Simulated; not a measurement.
Input (SVWN5/def2-TZVP):

Input:
```yaml
crystal:
  periodic: [false, false, false]
  atoms:
    - {symbol: N, position_ang: [-0.00000000, -0.00000000, -1.19434265]}
    - {symbol: N, position_ang: [-0.00000000, -0.00000000, -0.07337328]}
    - {symbol: O, position_ang: [0.00000000, 0.00000000, 1.10925144]}
basis:
  gaussian:
    orbitals: def2-TZVP
hamiltonian:
  xc: {name: SVWN5}
relax: {f_tol: 0.003, max_steps: 100}
```

End of the output:

```
mean field -4989.68481401 eV, -183.3675347851 hartree, gradient 8.5e-6 eV, S^2 0.000000; 0 other end points of the search recorded, 0 dependent functions left out
the calculation of the forces begins
reference -4989.68483344 eV, -183.3675354991 hartree; 11, 11 occupied and 82, 82 virtual orbitals, 461 factors
relax step   4: F+E_penalty+E_count = -4989.68481401 eV  Δ(F+E_penalty+E_count) = -8.396e-7 eV  max|allowed force component| = 6.559e-5 eV/Å  Δτ_max = 0.0001 Å  (31 SCF iters, accepted)
integrals: 0.01 GiB planned
461 factors; their error is unknown
mean field: 0.17 GiB planned
mean field -4989.68481401 eV, -183.3675347851 hartree, gradient 8.5e-6 eV, S^2 0.000000; 1 other end points of the search recorded, 0 dependent functions left out
the calculation of the forces begins
reference -4989.68483344 eV, -183.3675354991 hartree; 11, 11 occupied and 82, 82 virtual orbitals, 461 factors
Total energy: -4989.68483344 eV, -183.3675354991 hartree
Atom 0 at     0.000000    -0.000000    -1.197861 Å, force    -0.000000     0.000000    -0.000004 eV/Å
Atom 1 at     0.000000     0.000000    -0.068023 Å, force     0.000000    -0.000000     0.000066 eV/Å
Atom 2 at    -0.000000     0.000000     1.107419 Å, force    -0.000000    -0.000000    -0.000062 eV/Å
Dipole moment:     0.000000     0.000000     0.044065 e Å
```
